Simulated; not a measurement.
**quartet CF: levels of theory compared**

Wanted: a comparison of 6 runs (U-wB97X/STO-3G, UB2PLYP/STO-3G, UB3LYP/STO-3G, UHSE06/STO-3G, RPA@PBE/STO-3G, UCCSDTQ/STO-3G) of quartet CF. 

The calculation is run with an electronic-structure code.

51 further runs of the same task are left out: 9 that didn't finish, 42 set aside as unsound or not needed.

### Step 1. Starting point

CF: 2 atoms, total charge 0, spin state quartet. As SMILES of the parent species, `[C]F`. Geometry: relaxed at GFN2-xTB. That shape belongs to the parent species and isn't relaxed for this state.

Bond lengths: C1–F2 1.274 Å.

### Step 2. A single-point energy at U-wB97X/STO-3G (run 1)

Contents of job.yaml:

```yaml
basis:
  gaussian:
    orbitals: STO-3G
crystal:
  periodic: [false, false, false]
  atoms:
    - symbol: C
      position_ang: [0.000000, 0.000000, 0.000000]
    - symbol: F
      position_ang: [0.000000, 0.000000, 1.274400]
magnetization:
  spin_polarized: true
  initial_magnetization: 3
total_charge: 0
hamiltonian:
  xc: {name: wB97X}
accuracy: high
```

Command:

```console
dft run job.yaml --threads 1 --pin off --max-ram 2610MiB --events-out events.jsonl --progress --plain --runs-dir runs
```

The program printed:

```text
Warning: RAYON_NUM_THREADS=1 ignored (pool sized by the plan → 1); use --threads N
Functional definition: wB97X
  name "wB97X"
  parameter omega = 0.3/bohr
  parameter cx = 0.157706
  parameter cx1 = 0.726479
  parameter cx2 = 1.04760
  parameter cx3 = -5.70635
  parameter cx4 = 13.2794
  parameter css1 = -4.33879
  parameter css2 = 18.2308
  parameter css3 = -31.7430
  parameter css4 = 17.2901
  parameter cos1 = 2.37031
  parameter cos2 = -11.3995
  parameter cos3 = 6.58405
  parameter cos4 = -3.78132
  exchange = spin_sum(e_x_unif_sr(omega)*poly(b97_u_x, 1 - cx, cx1, cx2, cx3, cx4)) + cx*exact_x_sr(omega)
      + exact_x_lr(omega)
  correlation = spin_sum(e_c_pw_same_spin*poly(b97_u_same, 1, css1, css2, css3, css4))
      + integral(e_c_pw_opposite_spin*poly(b97_u_opposite, 1, cos1, cos2, cos3, cos4))
149 factors; integrals over basis functions are off by at most 3.9e-8 eV
84 factors; integrals over basis functions are off by at most 4.2e-10 eV
mean field evaluation 1: about -3690.6508 eV, gradient 1.6e1 eV
mean field evaluation 2: about -3692.1974 eV, gradient 9.5e0 eV
mean field evaluation 4: about -3692.8358 eV, gradient 4.7e-1 eV
mean field evaluation 8: about -3692.8399 eV, gradient 1.7e-3 eV
mean field evaluation 16: about -3692.8399 eV, gradient 2.2e-8 eV
mean field -3692.83994189 eV, -135.7093647676 hartree, gradient 1.9e-8 eV, S^2 3.750356; 0 other end points of the search recorded, 0 dependent functions left out
reference -3692.83994164 eV, -135.7093647585 hartree; 9, 6 occupied and 1, 4 virtual orbitals, 149 factors
Total energy: -3692.83994164 eV, -135.7093647585 hartree
```

It took 4.2 s on 1 thread of Arm Neoverse N1, shared host; peak memory 0.2 GiB.

### Step 3. A single-point energy at UB2PLYP/STO-3G (run 2)

Contents of run.yaml:

```yaml
crystal:
  periodic: [false, false, false]
  atoms:
    - {symbol: C, position_ang: [0.000000, 0.000000, 0.000000]}
    - {symbol: F, position_ang: [0.000000, 0.000000, 1.274400]}
basis:
  gaussian: {orbitals: STO-3G}
hamiltonian: {xc: {name: B2PLYP}}
accuracy: high
correlation: {frozen_orbitals: {C: 1, F: 1}}
magnetization: {spin_polarized: true, initial_magnetization: 3}
```

Command:

```console
dft run run.yaml --threads 1 --pin off --max-ram 2610MiB --events-out events.jsonl --progress --plain --runs-dir runs
```

The program printed:

```text
Warning: RAYON_NUM_THREADS=1 ignored (pool sized by the plan → 1); use --threads N
Functional definition: B2PLYP
  name "B2PLYP"
  parameter a = 0.53
  parameter c = 0.27
  exchange = (1 - a)*b88_x + a*exact_x
  correlation = (1 - c)*lyp_c + c*(mp2_os + mp2_ss)
149 factors; integrals over basis functions are off by at most 3.9e-8 eV
mean field evaluation 1: about -3686.0607 eV, gradient 1.7e1 eV
mean field evaluation 2: about -3686.1007 eV, gradient 1.7e1 eV
mean field evaluation 4: about -3688.6420 eV, gradient 2.2e0 eV
mean field evaluation 8: about -3688.7289 eV, gradient 1.7e-2 eV
mean field evaluation 16: about -3688.7289 eV, gradient 3.5e-8 eV
mean field -3688.72889945 eV, -135.5582867444 hartree, gradient 3.7e-8 eV, S^2 3.750120; 0 other end points of the search recorded, 0 dependent functions left out
2 core orbitals not correlated: weight in the atoms' cores, before any rotation towards them, 1.000 or more for the frozen orbitals, at most 0.000 for the correlated occupied ones
reference -3688.72890843 eV, -135.5582870745 hartree; 7, 4 occupied and 1, 4 virtual orbitals, 149 factors
second order -1.24071669 eV of doubles, -0.00000000 eV of singles
Total energy: -3689.06390193 eV, -135.5705978588 hartree
```

Run time: 0.97 s. Hardware: 1 thread of Arm Neoverse N1, shared host; peak memory 0.091 GiB.

Run 3 isn't shown in full; the table further down has it.

### Step 4. A single-point energy at UHSE06/STO-3G (run 4)

Contents of molecule.yaml:

```yaml
crystal:
  periodic: [false, false, false]
  atoms:
    - {symbol: C, position_ang: [0.000000, 0.000000, 0.000000]}
    - {symbol: F, position_ang: [0.000000, 0.000000, 1.274400]}
basis:
  gaussian: {orbitals: STO-3G}
magnetization: {spin_polarized: true, initial_magnetization: 3}
hamiltonian: {xc: {name: HSE06}}
accuracy: high
```

Command:

```console
dft run molecule.yaml --threads 1 --pin off --max-ram 2610MiB --events-out events.jsonl --progress --plain --runs-dir runs
```

The program printed:

```text
Warning: RAYON_NUM_THREADS=1 ignored (pool sized by the plan → 1); use --threads N
Functional definition: HSE06
  name "HSE06"
  parameter a = 0.25
  parameter omega = 0.11/bohr
  exchange = pbe_x - a*pbe_x_sr(omega) + a*exact_x_sr(omega)
  correlation = pbe_c
149 factors; integrals over basis functions are off by at most 3.9e-8 eV
33 factors; integrals over basis functions are off by at most 4.4e-10 eV
mean field evaluation 1: about -3686.0191 eV, gradient 2.3e1 eV
mean field evaluation 2: about -3687.0068 eV, gradient 2.0e1 eV
mean field evaluation 4: about -3689.9485 eV, gradient 3.5e-1 eV
mean field evaluation 8: about -3689.9577 eV, gradient 7.8e-4 eV
mean field evaluation 16: about -3689.9577 eV, gradient 2.7e-8 eV
mean field -3689.95770809 eV, -135.6034446292 hartree, gradient 2.7e-8 eV, S^2 3.750246; 0 other end points of the search recorded, 0 dependent functions left out
reference -3689.95770896 eV, -135.6034446612 hartree; 9, 6 occupied and 1, 4 virtual orbitals, 149 factors
Total energy: -3689.95770896 eV, -135.6034446612 hartree
```

Wall time 1.4 s (1 thread of Arm Neoverse N1, shared host).

Run 5 isn't shown in full; the table further down has it.

### Step 5. A single-point energy at UCCSDTQ/STO-3G (run 6)

Contents of in.yaml:

```yaml
crystal:
  periodic: [false, false, false]
  atoms:
    - {symbol: C, position_ang: [0.000000, 0.000000, 0.000000]}
    - {symbol: F, position_ang: [0.000000, 0.000000, 1.274400]}
basis:
  gaussian: {orbitals: STO-3G}
magnetization: {spin_polarized: true, initial_magnetization: 3}
correlation: {method: ccsdtq, frozen_orbitals: {C: 1, F: 1}}
accuracy: high
scf: {omitted_lower_state_checks: [cluster_reference, increment]}
```

Command:

```console
dft run in.yaml --threads 1 --pin off --max-ram 2610MiB --events-out events.jsonl --progress --plain --runs-dir runs
```

The program printed:

```text
Warning: RAYON_NUM_THREADS=1 ignored (pool sized by the plan → 1); use --threads N
[... 12 lines left out ...]
2 core orbitals not correlated: weight in the atoms' cores, before any rotation towards them, 1.000 or more for the frozen orbitals, at most 0.000 for the correlated occupied ones
[... 22 lines left out ...]
Total energy: -3680.84249248 eV, -135.2684666339 hartree
Checks for a lower state left out: cluster_reference, increment
```

Run time: 15 s. Hardware: 1 thread of Arm Neoverse N1, shared host.

### Step 6. Overview of the runs

```csv
run,level,frozen core orbitals,energy (Eh),⟨S²⟩,wall time
1,U-wB97X/STO-3G,–,-135.709365,3.750,4.2 s
2,UB2PLYP/STO-3G,2,-135.570598,3.750,0.97 s
3,UB3LYP/STO-3G,–,-135.713347,3.750,0.89 s
4,UHSE06/STO-3G,–,-135.603445,3.750,1.4 s
5,RPA@PBE/STO-3G,2,-135.296044,3.750,0.97 s
6,UCCSDTQ/STO-3G,2,-135.268467,3.751,15 s
```

### Step 7. What came out

| quantity | value |
| --- | --- |
| run 6: total energy | -135.26847 Eh |
| run 6: correlation energy (2 core orbitals frozen) | -40.2 mEh |
| run 6: ⟨S²⟩ of the reference determinant | 3.751 |
| run 6: T1 diagnostic | 0.013 |

**Reading.** Totals of different functionals can't be ranked against each other. In runs 1, 2, 3, 4, 5, 6 the basis is minimal, so the values are rough. All runs together took 23 s, the longest 15 s.
